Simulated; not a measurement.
**CH6NSi: single point from an input written key by key**

Wanted for CH6NSi: a single point from an input written key by key. SMILES: C[SiH2][NH].

Computed with the Python package of the program. Level of theory: PBE0/def2-SVP.

**1. Starting point**

Bond lengths: C1–Si2 1.777 Å, Si2–N3 1.728 Å, C1–H4 1.057 Å, C1–H5 1.133 Å, C1–H6 1.118 Å, Si2–H7 1.487 Å, Si2–H8 1.455 Å, N3–H9 1.047 Å. Angles: C1–Si2–N3 110.9°, C1–Si2–H7 111.6°, C1–Si2–H8 111.6°, N3–Si2–H7 107.1°, N3–Si2–H8 107.2°, H7–Si2–H8 108.3°, Si2–C1–H4 112.6°, Si2–C1–H5 113.8°, Si2–C1–H6 115.4°, H4–C1–H5 102.6°, H4–C1–H6 107.2°, H5–C1–H6 104.1°, Si2–N3–H9 109.6°.

The script holds or builds the structure itself.

**2. The script**

deck_ch6nsi.py

```python
# -*- coding: utf-8 -*-
"""CH6NSi through the session interface."""

import dft as az
import numpy as np


def main():
    deck = {
        "crystal": {
            "periodic": [False, False, False],
            "atoms": [
                {"symbol": "C", "position_ang": [-1.0724, 0.5566, -0.1607]},
                {"symbol": "Si", "position_ang": [0.3529, -0.4989, -0.058]},
                {"symbol": "N", "position_ang": [1.6685, 0.3157, 0.7117]},
                {"symbol": "H", "position_ang": [-1.8804, 0.099, -0.6654]},
                {"symbol": "H", "position_ang": [-0.9012, 1.4972, -0.7693]},
                {"symbol": "H", "position_ang": [-1.4629, 0.9321, 0.8171]},
                {"symbol": "H", "position_ang": [0.8246, -0.9141, -1.4056]},
                {"symbol": "H", "position_ang": [0.0759, -1.6985, 0.7178]},
                {"symbol": "H", "position_ang": [2.4837, -0.3355, 0.7954]},
            ],
        },
        "magnetization": {"spin_polarized": True, "initial_magnetization": 1},
        "basis": {"gaussian": {"orbitals": "def2-SVP"}},
        "hamiltonian": {"xc": "pbe0"},
        "output": {"forces": True},
    }
    session = az.Session.from_dict(deck)
    report = session.plan(threads=1).execute().report

    print(f"E = {report['free_energy_ev']:.6f} eV = {report['free_energy_ev'] / 27.211386246:.7f} Ha")
    print("converged:", report["converged"], " doubts:", report["published_state_doubts"] or "none")
    symbols = ["C", "Si", "N", "H", "H", "H", "H", "H", "H"]

    print("forces (eV/A)")
    for symbol, f in zip(symbols, report["forces_ev_ang"]):
        print(f"  {symbol:2s} {f[0]:9.4f} {f[1]:9.4f} {f[2]:9.4f}")
    charges = report["charge_distribution"]
    dipole = np.array(charges["dipole_moment_e_ang"]) * 4.803205
    print("dipole (D): {:.3f} {:.3f} {:.3f}, length {:.3f}".format(*dipole, np.linalg.norm(dipole)))
    print("atom  Mulliken   Lowdin")
    for symbol, m, l in zip(symbols, charges["mulliken_charges_e"], charges["lowdin_charges_e"]):
        print(f"{symbol:4s} {m:9.3f} {l:8.3f}")


if __name__ == "__main__":
    main()
```

**3. Launch**

Launch:

```bash
$ python deck_ch6nsi.py
```

What it wrote:

```text
E = -10489.925179 eV = -385.4976400 Ha
converged: True  doubts: none
forces (eV/A)
  C    -0.8963    3.2227    0.2618
  Si    1.0525   -0.6475   -0.3596
  N     1.4105   -0.0117    0.5216
  H    -1.3468   -0.9679   -0.6803
  H     0.2113   -0.7857    0.5189
  H     0.3138   -0.3808   -0.3463
  H     0.0036   -0.1284   -0.3218
  H    -0.2612   -0.8193    0.4264
  H    -0.4875    0.5184   -0.0207
dipole (D): -0.516 -0.797 -0.433, length 1.044
atom  Mulliken   Lowdin
C       -0.330   -0.133
Si       0.444    0.191
N       -0.324    0.013
H        0.065    0.007
H        0.084    0.041
H        0.087    0.036
H       -0.083   -0.077
H       -0.085   -0.080
H        0.142    0.001
```

Run time: 3.9 s. Hardware: 1 thread of Arm Neoverse V2, shared host; peak memory 0.23 GiB.

**4. The run's own record**

From the engine's report, whether the script printed it or not:

```csv
item,value
SCF cycles in all,27
orbitals,76
total energy (eV),-10489.92518
```

**5. The command-line twin**

Run from a file, the same calculation prints its log.

input.yaml

```yaml
crystal:
  periodic: [false, false, false]
  atoms:
    - { symbol: C, position_ang: [-1.0724, 0.5566, -0.1607] }
    - { symbol: Si, position_ang: [0.3529, -0.4989, -0.058] }
    - { symbol: "N", position_ang: [1.6685, 0.3157, 0.7117] }
    - { symbol: H, position_ang: [-1.8804, 0.099, -0.6654] }
    - { symbol: H, position_ang: [-0.9012, 1.4972, -0.7693] }
    - { symbol: H, position_ang: [-1.4629, 0.9321, 0.8171] }
    - { symbol: H, position_ang: [0.8246, -0.9141, -1.4056] }
    - { symbol: H, position_ang: [0.0759, -1.6985, 0.7178] }
    - { symbol: H, position_ang: [2.4837, -0.3355, 0.7954] }
magnetization:
  spin_polarized: true
  initial_magnetization: 1
basis:
  gaussian: { orbitals: def2-SVP }
hamiltonian:
  xc: pbe0
output:
  forces: true
```

Launch:

```bash
$ dft run input.yaml --threads 1 --pin off --max-ram 4096MiB --backend cpu --events-out ev --progress --plain --runs-dir out
```

What it wrote (excerpt; [...] marks lines left out):

```text
Warning: RAYON_NUM_THREADS=1 ignored (pool sized by the plan → 1); use --threads N
[...]
Functional definition: PBE0
[...]
765 factors; integrals over basis functions are off by at most 1.0e-3 eV
[...]
mean field -10489.92515347 eV, -385.4976390633 hartree, gradient 3.4e-5 eV, S^2 0.753666; 2 other end points of the search recorded, 0 dependent functions left out
[...]
reference -10489.92517903 eV, -385.4976400027 hartree; 17, 16 occupied and 59, 60 virtual orbitals, 765 factors
Total energy: -10489.92517903 eV, -385.4976400027 hartree
Atom 0 at    -1.072400     0.556600    -0.160700 Å, force    -0.896321     3.222688     0.261799 eV/Å
Atom 1 at     0.352900    -0.498900    -0.058000 Å, force     1.052511    -0.647451    -0.359614 eV/Å
Atom 2 at     1.668500     0.315700     0.711700 Å, force     1.410549    -0.011654     0.521646 eV/Å
Atom 3 at    -1.880400     0.099000    -0.665400 Å, force    -1.346765    -0.967864    -0.680275 eV/Å
Atom 4 at    -0.901200     1.497200    -0.769300 Å, force     0.211309    -0.785701     0.518867 eV/Å
Atom 5 at    -1.462900     0.932100     0.817100 Å, force     0.313771    -0.380785    -0.346310 eV/Å
Atom 6 at     0.824600    -0.914100    -1.405600 Å, force     0.003644    -0.128370    -0.321775 eV/Å
Atom 7 at     0.075900    -1.698500     0.717800 Å, force    -0.261191    -0.819271     0.426383 eV/Å
Atom 8 at     2.483700    -0.335500     0.795400 Å, force    -0.487507     0.518409    -0.020720 eV/Å
Dipole moment:    -0.107509    -0.165929    -0.090118 e Å
```

Wall time 3.8 s (1 thread of Arm Neoverse V2, shared host); peak memory 0.16 GiB.

Script and command line differ by 0.000 meV in the energy.

**6. Outcome**

| quantity | value |
| --- | --- |
| total energy | -10489.9252 eV |
| largest force | 3.355 eV/Å |
| dipole moment | 1.04 D |
| <S²> of the mean field (pure state) | 0.754 (0.75) |

In words: Forces reach 3.36 eV/Å, so the atoms aren't at rest. Notes:
- The geometry is a force-field or estimated start, not a minimum of this method, and the basis set is short of its limit.
- The Löwdin charges here are taken after orthogonalising the functions within each atom; they differ from plain Löwdin charges, and their signs can be unphysical.
